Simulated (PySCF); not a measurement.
Isomers of C6H9 (doublet state), one GFN2-xTB conformer each. Single-point energies are computed at B3LYP/pcH-1 (PySCF, gas phase, no added dispersion term), electronic only. GFN2-xTB treats the open shell by occupation alone, and not every SCF solution was tested for stability.

Question: Rank them by B3LYP/pcH-1 energy, lowest first (kcal/mol).
A. `[CH2:1][C:2](=[CH2:3])[CH2:4][CH:5]=[CH2:6]` (doublet state) with H–C1–C2–C3 0° and 180°, C1–C2–C4–C5 -93°, C2–C4–C5–C6 -119°
B. `[CH:1]1[CH2:2][CH:3]=[CH:4][CH2:5][CH2:6]1` (doublet state) with C6–C1–C2–C3 25°, C1–C2–C3–C4 3°, C3–C4–C5–C6 -25°, C4–C5–C6–C1 49°
C. `[H]/[C:1]=[C:2](\[CH3:3])[C:4](=[CH2:5])[CH3:6]` (doublet state) with C1–C2–C4–C5 180°
D. `[CH2:1]=[CH:2][C@@H:3]1[CH:4][C@H:5]1[CH3:6]` (doublet state) with C1–C2–C3–C4 -151°
E. `[CH3:1][CH:2][C@H:3]1[CH:4]=[C:5]1[CH3:6]` (doublet state) with C1–C2–C3–C4 151°
F. `[CH2:1][C:2](=[C:3]=[CH2:4])[CH2:5][CH3:6]` (doublet state) with H–C1–C2–C3 0° and 180°, C1–C2–C5–C6 87°
G. `[CH2:1][CH2:2][C@:3]12[CH2:4][C@H:5]1[CH2:6]2` (doublet state) with H–C1–C2–C3 102° and -67°, C1–C2–C3–C4 138°
H. `[CH2:1]=[C:2][C:3]1([CH3:4])[CH2:5][CH2:6]1` (doublet state) with C1–C2–C3–C4 99°

Answer: B (0.0), A (6.8), F (14.9), C (25.5), H (32.1), D (33.1), E (40.6), G (47.0).

As drawn, the highest has a three-membered ring and a quaternary carbon, which the lowest lacks. Neighbours under 5.0 kcal/mol apart (C=[C]C1(C)CC1 and C=C[C@@H]1[CH][C@H]1C) can change places with a better method, another conformer or zero-point energy. GFN2-xTB itself gives, in the same order: 0.0, 18.3, 21.2, 36.0, 29.2, 34.4, 41.1, 42.8. Both levels put the same isomer lowest; measured from each level's own lowest isomer, the values differ by up to 11.5 kcal/mol ([CH2]C(=C)CC=C: 18.3 against 6.8).

Cost: 8 timed runs behind this (inputs of 15 atoms) needed 32 to 47 s of wall time each (median 38 s), on one thread of Arm Neoverse V1 or Arm Neoverse V2 (where recorded). Some hosts were shared with other jobs, which can slow a run.
